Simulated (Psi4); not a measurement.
# r2SCAN/cc-pVDZ (sweep point 1) run of SiH3OF (SMILES O[SiH2]F)

What is the vertical ionisation energy of SiH3OF at r2SCAN/cc-pVDZ (sweep point 1)? 

Program for the calculation: Psi4 1.11.

### Step 1. The structure to begin with

SiH3OF: 6 atoms, total charge 0, spin state singlet. SMILES: `O[SiH2]F`. The coordinates come from a PBE0-D4/def2-TZVP relaxation. This is one conformer, not always the lowest.

Bond lengths: O1–Si2 1.630 Å, Si2–F3 1.596 Å, O1–H4 0.958 Å, Si2–H5 1.474 Å, Si2–H6 1.482 Å. Angles: O1–Si2–F3 111.0°, O1–Si2–H5 106.4°, O1–Si2–H6 111.7°, F3–Si2–H5 108.2°, F3–Si2–H6 106.0°, Si2–O1–H4 119.1°, H5–Si2–H6 113.7°.

### Step 2. A single-point energy at r2SCAN/cc-pVDZ (sweep point 1)

Contents of fh3osi.dat:

```
memory 1600 MB

molecule system {
  O     -0.853500    -0.209200    -0.924100
  Si     0.378300    -0.009300     0.123900
  F      0.180800    -0.922800     1.417800
  H     -1.714200     0.150200    -0.705600
  H      1.595600    -0.458500    -0.575800
  H      0.455100     1.385600     0.617600
  units angstrom
  symmetry c1
}

set puream true
set scf_type pk
set dft_radial_points 99
set dft_spherical_points 590

result = energy("r2scan/cc-pVDZ")
```

Command:

```bash
$ psi4 fh3osi.dat fh3osi.out -n 1
```

fh3osi.out:

```text
Psi4 1.11 release

   => Loading Basis Set <=

    Name: CC-PVDZ
    Role: ORBITAL
    Keyword: BASIS

         ---------------------------------------------------------
                                   SCF
                              RKS Reference
                        1 Threads,   1525 MiB Core
         ---------------------------------------------------------

  ==> Geometry <==

    Molecular point group: c1
    Full point group: C1

    Geometry (in Angstrom), charge = 0, multiplicity = 1:

       Center              X                  Y                   Z               Mass
    ------------   -----------------  -----------------  -----------------  -----------------
         O           -0.864198837733     0.094651915981    -1.150672808417    15.994914619570
         SI           0.367601162267     0.294551915981    -0.102672808417    27.976926534650
         F            0.170101162267    -0.618948084019     1.191227191583    18.998403162730
         H           -1.724898837733     0.454051915981    -0.932172808417     1.007825032230
         H            1.584901162267    -0.154648084019    -0.802372808417     1.007825032230
         H            0.444401162267     1.689451915981     0.391027191583     1.007825032230

  Running in c1 symmetry.

  Rotational constants: A =      0.80657  B =      0.24856  C =      0.20704 [cm^-1]
  Rotational constants: A =  24180.35773  B =   7451.51440  C =   6206.79182 [MHz]
  Nuclear repulsion =  119.528429804854525

  Charge       = 0
  Multiplicity = 1
  Electrons    = 34
  Nalpha       = 17
  Nbeta        = 17

  ==> Algorithm <==

  SCF Algorithm Type is PK.
  DIIS enabled.
  MOM disabled.
  Fractional occupation disabled.
  Guess Type is SAD.
  Energy threshold   = 1.00e-06
  Density threshold  = 1.00e-06
  Integral threshold = 1.00e-12

  ==> Primary Basis <==

  Basis Set: CC-PVDZ
    Blend: CC-PVDZ
    Number of shells: 29
    Number of basis functions: 61
    Number of Cartesian functions: 64
    Spherical Harmonics?: true
    Max angular momentum: 2

  ==> DFT Potential <==

   => LibXC <=

    Version 7.1.2

   => Composite Functional: R2SCAN <=

    r2SCAN Meta-GGA XC Functional  (0.1021/acs.jpclett.0c02405)

    Deriv               =              1
    GGA                 =           TRUE
    Meta                =           TRUE

    Exchange Hybrid     =          FALSE
    MP2 Hybrid          =          FALSE

   => Exchange Functionals <=

    1.0000   XC_MGGA_X_R2SCAN

   => Correlation Functionals <=

    1.0000   XC_MGGA_C_R2SCAN

   => LibXC Density Thresholds  <==

    XC_MGGA_C_R2SCAN:  1.00E-15
    XC_MGGA_X_R2SCAN:  1.00E-11

   => Molecular Quadrature <=

    Radial Scheme          =       TREUTLER
    Pruning Scheme         =           NONE
    Nuclear Scheme         =       TREUTLER

    Blocking Scheme        =         OCTREE
    BS radius alpha        =              1
    Pruning alpha          =              1
    Radial Points          =             99
    Spherical Points       =            590
    Total Points           =         335712
    Total Blocks           =           2483
    Max Points             =            256
    Max Functions          =             61
    Weights Tolerance      =       1.00E-15

  ==> Integral Setup <==

  Using in-core PK algorithm.
   Calculation information:
      Number of atoms:                   6
      Number of AO shells:              29
      Number of primitives:            109
      Number of atomic orbitals:        64
      Number of basis functions:        61

      Integral cutoff                 1.00e-12
      Number of threads:                 1

  Performing in-core PK
  Using 3577772 doubles for integral storage.
  We computed 94315 shell quartets total.
  Whereas there are 94830 unique shell quartets.

  ==> DiskJK: Disk-Based J/K Matrices <==

    J tasked:                  Yes
    K tasked:                   No
    wK tasked:                  No
    Memory [MiB]:              105
    Schwarz Cutoff:          1E-12

  Cached 50.0% of DFT collocation blocks in 0.628 [GiB].

  Minimum eigenvalue in the overlap matrix is 2.0914962294E-02.
  Reciprocal condition number of the overlap matrix is 5.4120633260E-03.
    Using symmetric orthogonalization.

  ==> Pre-Iterations <==

  SCF Guess: Superposition of Atomic Densities via on-the-fly atomic UHF (no occupation information).

   -------------------------
    Irrep   Nso     Nmo
   -------------------------
     A         61      61
   -------------------------
    Total      61      61
   -------------------------

  ==> Iterations <==

                        Total Energy        Delta E     RMS |[F,P]|

   @RKS iter SAD:  -465.91321005051225   -4.65913e+02   0.00000e+00
   @RKS iter   1:  -466.16558034948088   -2.52370e-01   1.15871e-02 ADIIS/DIIS
   @RKS iter   2:  -465.75389281070215    4.11688e-01   2.00870e-02 ADIIS/DIIS
   @RKS iter   3:  -466.34048537025711   -5.86593e-01   1.69353e-03 ADIIS/DIIS
   @RKS iter   4:  -466.34402749612161   -3.54213e-03   1.06410e-03 ADIIS/DIIS
   @RKS iter   5:  -466.34533212218946   -1.30463e-03   2.52518e-04 ADIIS/DIIS
   @RKS iter   6:  -466.34542920421580   -9.70820e-05   3.25663e-05 DIIS
   @RKS iter   7:  -466.34543117110354   -1.96689e-06   4.44786e-06 DIIS
   @RKS iter   8:  -466.34543121700142   -4.58979e-08   6.17645e-07 DIIS
  Energy and wave function converged.

  ==> Post-Iterations <==

   Electrons on quadrature grid:
      Ntotal   =   33.9999980457 ; deviation = -1.954e-06

    Orbital Energies [Eh]
    ---------------------

    Doubly Occupied:

       1A    -65.903528     2A    -24.487863     3A    -18.981185
       4A     -5.265659     5A     -3.610263     6A     -3.607597
       7A     -3.605229     8A     -1.144635     9A     -0.985637
      10A     -0.547955    11A     -0.468772    12A     -0.411288
      13A     -0.404840    14A     -0.374441    15A     -0.338656
      16A     -0.311941    17A     -0.292958

    Virtual:

      18A      0.026925    19A      0.038769    20A      0.078982
      21A      0.113090    22A      0.128723    23A      0.265583
      24A      0.283470    25A      0.353871    26A      0.362740
      27A      0.373608    28A      0.421056    29A      0.440590
      30A      0.520788    31A      0.644376    32A      0.742416
      33A      0.795532    34A      0.835512    35A      0.981626
      36A      1.014909    37A      1.126936    38A      1.215155
      39A      1.243582    40A      1.269004    41A      1.324100
      42A      1.402483    43A      1.407469    44A      1.503536
      45A      1.594361    46A      1.626910    47A      1.847265
      48A      1.905160    49A      2.021721    50A      2.169171
      51A      2.252821    52A      2.687266    53A      2.827070
      54A      2.922277    55A      3.074701    56A      3.574852
      57A      3.579114    58A      3.642576    59A      3.654128
      60A      3.674250    61A      3.866688

    Final Occupation by Irrep:
              A
    DOCC [    17 ]
    NA   [    17 ]
    NB   [    17 ]

  @RKS Final Energy:  -466.34543121700142

   => Energetics <=

    Nuclear Repulsion Energy =            119.5284298048545253
    One-Electron Energy =                -883.8876709310526394
    Two-Electron Energy =                 339.1325110148205226
    DFT Exchange-Correlation Energy =     -41.1187011056238916
    Empirical Dispersion Energy =           0.0000000000000000
    VV10 Nonlocal Energy =                  0.0000000000000000
    Total Energy =                       -466.3454312170014191

Computation Completed

Properties will be evaluated at   0.000000,   0.000000,   0.000000 [a0]

Properties computed using the SCF density matrix

 Multipole Moments:

 ------------------------------------------------------------------------------------
     Multipole            Electronic (a.u.)      Nuclear  (a.u.)        Total (a.u.)
 ------------------------------------------------------------------------------------

 L = 1.  Multiply by 2.5417464519 to convert [e a0] to [Debye]
 Dipole X            :         -0.4964028            0.1287650           -0.3676377
 Dipole Y            :         -1.9399070            2.4552553            0.5153483
 Dipole Z            :          2.2506698           -2.3910241           -0.1403543
 Magnitude           :                                                    0.6484140

 ------------------------------------------------------------------------------------

	total time  =         21 seconds =       0.35 minutes

    Psi4 run time: 0:00:21.35
```

Wall time 23 s (1 thread of AMD EPYC 7R43 (Zen 3), shared host); peak memory 0.98 GiB.

### Step 3. The doublet cation at the same level

Contents of calc.in:

```
memory 1600 mb

molecule {
  1 2
  O     -0.853500    -0.209200    -0.924100
  Si     0.378300    -0.009300     0.123900
  F      0.180800    -0.922800     1.417800
  H     -1.714200     0.150200    -0.705600
  H      1.595600    -0.458500    -0.575800
  H      0.455100     1.385600     0.617600
  units angstrom
  symmetry c1
}

set globals {
  basis cc-pVDZ
  reference uks
  puream true
  scf_type pk
  dft_radial_points 99
  dft_spherical_points 590
  maxiter 150
}

E = energy('r2scan')
```

Command:

```bash
$ psi4 -i calc.in -o calc.out -n 1
```

calc.out:

```text
Psi4 1.11 release

   => Loading Basis Set <=

    Name: CC-PVDZ
    Role: ORBITAL
    Keyword: BASIS

         ---------------------------------------------------------
                                   SCF
                              UKS Reference
                        1 Threads,   1525 MiB Core
         ---------------------------------------------------------

  ==> Geometry <==

    Molecular point group: c1
    Full point group: C1

    Geometry (in Angstrom), charge = 1, multiplicity = 2:

       Center              X                  Y                   Z               Mass
    ------------   -----------------  -----------------  -----------------  -----------------
         O           -0.864198837733     0.094651915981    -1.150672808417    15.994914619570
         SI           0.367601162267     0.294551915981    -0.102672808417    27.976926534650
         F            0.170101162267    -0.618948084019     1.191227191583    18.998403162730
         H           -1.724898837733     0.454051915981    -0.932172808417     1.007825032230
         H            1.584901162267    -0.154648084019    -0.802372808417     1.007825032230
         H            0.444401162267     1.689451915981     0.391027191583     1.007825032230

  Running in c1 symmetry.

  Rotational constants: A =      0.80657  B =      0.24856  C =      0.20704 [cm^-1]
  Rotational constants: A =  24180.35773  B =   7451.51440  C =   6206.79182 [MHz]
  Nuclear repulsion =  119.528429804854525

  Charge       = 1
  Multiplicity = 2
  Electrons    = 33
  Nalpha       = 17
  Nbeta        = 16

  ==> Algorithm <==

  SCF Algorithm Type is PK.
  DIIS enabled.
  MOM disabled.
  Fractional occupation disabled.
  Guess Type is SAD.
  Energy threshold   = 1.00e-06
  Density threshold  = 1.00e-06
  Integral threshold = 1.00e-12

  ==> Primary Basis <==

  Basis Set: CC-PVDZ
    Blend: CC-PVDZ
    Number of shells: 29
    Number of basis functions: 61
    Number of Cartesian functions: 64
    Spherical Harmonics?: true
    Max angular momentum: 2

  ==> DFT Potential <==

   => LibXC <=

    Version 7.1.2

   => Composite Functional: R2SCAN <=

    r2SCAN Meta-GGA XC Functional  (0.1021/acs.jpclett.0c02405)

    Deriv               =              1
    GGA                 =           TRUE
    Meta                =           TRUE

    Exchange Hybrid     =          FALSE
    MP2 Hybrid          =          FALSE

   => Exchange Functionals <=

    1.0000   XC_MGGA_X_R2SCAN

   => Correlation Functionals <=

    1.0000   XC_MGGA_C_R2SCAN

   => LibXC Density Thresholds  <==

    XC_MGGA_C_R2SCAN:  1.00E-15
    XC_MGGA_X_R2SCAN:  1.00E-11

   => Molecular Quadrature <=

    Radial Scheme          =       TREUTLER
    Pruning Scheme         =           NONE
    Nuclear Scheme         =       TREUTLER

    Blocking Scheme        =         OCTREE
    BS radius alpha        =              1
    Pruning alpha          =              1
    Radial Points          =             99
    Spherical Points       =            590
    Total Points           =         335712
    Total Blocks           =           2483
    Max Points             =            256
    Max Functions          =             61
    Weights Tolerance      =       1.00E-15

  ==> Integral Setup <==

  Using in-core PK algorithm.
   Calculation information:
      Number of atoms:                   6
      Number of AO shells:              29
      Number of primitives:            109
      Number of atomic orbitals:        64
      Number of basis functions:        61

      Integral cutoff                 1.00e-12
      Number of threads:                 1

  Performing in-core PK
  Using 3577772 doubles for integral storage.
  We computed 94315 shell quartets total.
  Whereas there are 94830 unique shell quartets.

  ==> DiskJK: Disk-Based J/K Matrices <==

    J tasked:                  Yes
    K tasked:                   No
    wK tasked:                  No
    Memory [MiB]:              105
    Schwarz Cutoff:          1E-12

  Cached 50.0% of DFT collocation blocks in 0.628 [GiB].

  Minimum eigenvalue in the overlap matrix is 2.0914962294E-02.
  Reciprocal condition number of the overlap matrix is 5.4120633260E-03.
    Using symmetric orthogonalization.

  ==> Pre-Iterations <==

  SCF Guess: Superposition of Atomic Densities via on-the-fly atomic UHF (no occupation information).

   -------------------------
    Irrep   Nso     Nmo
   -------------------------
     A         61      61
   -------------------------
    Total      61      61
   -------------------------

  ==> Iterations <==

                        Total Energy        Delta E     RMS |[F,P]|

   @UKS iter SAD:  -465.91321005051225   -4.65913e+02   0.00000e+00
   @UKS iter   1:  -465.75615276734493    1.57057e-01   1.06728e-02 DIIS/ADIIS
   @UKS iter   2:  -464.73309328626539    1.02306e+00   2.54946e-02 DIIS/ADIIS
   @UKS iter   3:  -465.86752827182085   -1.13443e+00   5.64022e-03 DIIS/ADIIS
   @UKS iter   4:  -465.84385141879062    2.36769e-02   6.74640e-03 DIIS/ADIIS
   @UKS iter   5:  -465.92028425097607   -7.64328e-02   1.13667e-03 DIIS/ADIIS
   @UKS iter   6:  -465.92137807576813   -1.09382e-03   7.14949e-04 DIIS/ADIIS
   @UKS iter   7:  -465.92255705059006   -1.17897e-03   3.04291e-04 DIIS/ADIIS
   @UKS iter   8:  -465.92279624420308   -2.39194e-04   5.38810e-05 DIIS
   @UKS iter   9:  -465.92280360230279   -7.35810e-06   3.12455e-05 DIIS
   @UKS iter  10:  -465.92280643197302   -2.82967e-06   1.22730e-05 DIIS
   @UKS iter  11:  -465.92280670628065   -2.74308e-07   7.95568e-06 DIIS
   @UKS iter  12:  -465.92280680842924   -1.02149e-07   3.41452e-06 DIIS
   @UKS iter  13:  -465.92280683305114   -2.46219e-08   8.03438e-07 DIIS
  Energy and wave function converged.

  ==> Post-Iterations <==

   Electrons on quadrature grid:
      Nalpha   =   16.9999989394 ; deviation = -1.061e-06
      Nbeta    =   15.9999990604 ; deviation = -9.396e-07
      Ntotal   =   32.9999979998 ; deviation = -2.000e-06

   @Spin Contamination Metric:   9.700909333E-03
   @S^2 Expected:                7.500000000E-01
   @S^2 Observed:                7.597009093E-01
   @S   Expected:                5.000000000E-01
   @S   Observed:                5.000000000E-01

    Orbital Energies [Eh]
    ---------------------

    Alpha Occupied:

       1A    -66.198038     2A    -24.764320     3A    -19.291561
       4A     -5.560879     5A     -3.904695     6A     -3.903117
       7A     -3.901194     8A     -1.413793     9A     -1.283896
      10A     -0.835016    11A     -0.756215    12A     -0.696228
      13A     -0.680387    14A     -0.651264    15A     -0.627289
      16A     -0.608061    17A     -0.597953

    Alpha Virtual:

      18A     -0.220900    19A     -0.217846    20A     -0.185217
      21A     -0.144919    22A     -0.101004    23A      0.033301
      24A      0.035331    25A      0.084036    26A      0.116755
      27A      0.132698    28A      0.152778    29A      0.209582
      30A      0.284029    31A      0.402240    32A      0.474995
      33A      0.513754    34A      0.538174    35A      0.709260
      36A      0.744493    37A      0.864397    38A      0.927521
      39A      0.989121    40A      1.033468    41A      1.052001
      42A      1.109431    43A      1.144822    44A      1.236644
      45A      1.288510    46A      1.332422    47A      1.569222
      48A      1.593373    49A      1.721268    50A      1.913175
      51A      1.996561    52A      2.381046    53A      2.525724
      54A      2.627810    55A      2.780467    56A      3.304728
      57A      3.308618    58A      3.371096    59A      3.388903
      60A      3.394840    61A      3.600534

    Beta Occupied:

       1A    -66.197987     2A    -24.759753     3A    -19.282065
       4A     -5.560957     5A     -3.904624     6A     -3.903082
       7A     -3.901095     8A     -1.404923     9A     -1.264103
      10A     -0.824049    11A     -0.736589    12A     -0.674680
      13A     -0.663245    14A     -0.633997    15A     -0.602192
      16A     -0.579076

    Beta Virtual:

      17A     -0.550139    18A     -0.217319    19A     -0.213331
      20A     -0.150999    21A     -0.127283    22A     -0.093723
      23A      0.049563    24A      0.060507    25A      0.100197
      26A      0.120422    27A      0.138099    28A      0.165857
      29A      0.232815    30A      0.317886    31A      0.412807
      32A      0.483116    33A      0.556025    34A      0.603821
      35A      0.737741    36A      0.769189    37A      0.879622
      38A      0.982666    39A      1.006966    40A      1.040456
      41A      1.087482    42A      1.165763    43A      1.175513
      44A      1.271423    45A      1.364211    46A      1.395037
      47A      1.595279    48A      1.682419    49A      1.801277
      50A      1.925619    51A      2.009465    52A      2.414068
      53A      2.555507    54A      2.653169    55A      2.800488
      56A      3.320549    57A      3.325104    58A      3.386934
      59A      3.395551    60A      3.409185    61A      3.609377

    Final Occupation by Irrep:
              A
    DOCC [    16 ]
    SOCC [     1 ]
    NA   [    17 ]
    NB   [    16 ]

  @UKS Final Energy:  -465.92280683305114

   => Energetics <=

    Nuclear Repulsion Energy =            119.5284298048545253
    One-Electron Energy =                -874.2185631562597337
    Two-Electron Energy =                 329.4940601413649688
    DFT Exchange-Correlation Energy =     -40.7267336230109436
    Empirical Dispersion Energy =           0.0000000000000000
    VV10 Nonlocal Energy =                  0.0000000000000000
    Total Energy =                       -465.9228068330511405

  UHF NO Occupations:
  HONO-2 :   15  A 1.9987421
  HONO-1 :   16  A 1.9967603
  HONO-0 :   17  A 1.0000000
  LUNO+0 :   18  A 0.0032397
  LUNO+1 :   19  A 0.0012579
  LUNO+2 :   20  A 0.0002053
  LUNO+3 :   21  A 0.0000696

Computation Completed

Properties will be evaluated at   0.000000,   0.000000,   0.000000 [a0]

Properties computed using the SCF density matrix

 Multipole Moments:

 ------------------------------------------------------------------------------------
     Multipole            Electronic (a.u.)      Nuclear  (a.u.)        Total (a.u.)
 ------------------------------------------------------------------------------------

 L = 1.  Multiply by 2.5417464519 to convert [e a0] to [Debye]
 Dipole X            :         -0.0779087            0.1287650            0.0508563
 Dipole Y            :         -1.1326691            2.4552553            1.3225861
 Dipole Z            :          1.8513812           -2.3910241           -0.5396430
 Magnitude           :                                                    1.4293478

 ------------------------------------------------------------------------------------

	total time  =         48 seconds =       0.80 minutes

    Psi4 run time: 0:00:48.85
```

Wall time 50 s (1 thread of AMD EPYC 7R43 (Zen 3), shared host); peak memory 0.98 GiB.

### Step 4. What came out

Level: r2SCAN/cc-pVDZ (sweep point 1).

| quantity | value |
| --- | --- |
| singlet SiH3OF: total energy | -466.34543 Eh |
| singlet SiH3OF: dipole moment | 1.65 D |
| singlet SiH3OF: HOMO energy | -7.97 eV |
| singlet SiH3OF: LUMO energy | 0.73 eV |
| singlet SiH3OF: HOMO–LUMO gap | 8.70 eV |
| doublet cation: total energy | -465.92281 Eh |
| doublet cation: HOMO energy (highest over α and β) | -15.76 eV |
| doublet cation: LUMO energy (lowest over α and β) | -14.97 eV |
| doublet cation: ⟨S²⟩ | 0.760 |
| vertical ionisation energy (to the doublet cation) | 11.500 eV |

What this shows: The vertical ionisation energy comes to 11.50 eV (265 kcal/mol). The negative HOMO energy of the first species, 7.97 eV, lies 3.53 eV below that difference.
